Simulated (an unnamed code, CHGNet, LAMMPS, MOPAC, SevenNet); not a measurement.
**Corundum (α-Al2O3), volume per atom**

Reference value: 8.49 Å³/atom (measured, 300 K, copied from a table, unchecked, no zero-point or thermal correction; as tabulated in BurnMan's mineral tables).

| level (code) | value (Å³/atom) | difference (%) |
|---|---|---|
| ionic model grimes1999 (shell model, LAMMPS) | 8.51 | +0.2 |
| ionic model lewis1985b (shell model, LAMMPS) | 7.99 | -5.9 |
| MNDO semi-empirical Hartree-Fock (MOPAC) | 8.93 | +5.2 |
| CHGNet-r²SCAN | 8.47 | -0.2 |
| SevenNet-l3i5 | 8.75 | +3.1 |
| LDA (unnamed code) | 8.32 | -2.0 |
| PBE (unnamed code) | 8.76 | +3.2 |
| PBEsol (unnamed code) | 8.56 | +0.8 |
| PBE-D3(BJ) (unnamed code) | 8.60 | +1.3 |
| PBE-D4 (unnamed code) | 8.59 | +1.2 |
| rVV10 (unnamed code) | 8.81 | +3.8 |
| r²SCAN (unnamed code) | 8.49 | 0.0 |

The reference is not for a static lattice or low temperature, so close values are not ranked against it.

The reference isn't brought to a static lattice, while the calculations are for one, so the differences are not the levels' errors alone. A static lattice is as a rule a little smaller than the measured one.  MNDO semi-empirical Hartree-Fock (MOPAC): the method was fitted mainly to molecules. MNDO semi-empirical Hartree-Fock (MOPAC): the run uses a supercell at the zone centre in place of a k mesh. Cutoffs and k meshes differ between the levels. The unnamed code's density-functional and Hartree–Fock values are scalar-relativistic unless marked +SOC, with PAW data made under PBE.

Empirical potentials (ionic model grimes1999, ionic model lewis1985b) are fitted to chosen data: where that held the value shown, agreement is built in, and what lay outside the fit can be far off. Machine-learned potentials (CHGNet-r²SCAN, SevenNet-l3i5) are trained on DFT data: a solid inside that data is no test of them.

Differences are worked out from the printed values.

The unnamed code is a quantum-chemistry and plane-wave program.
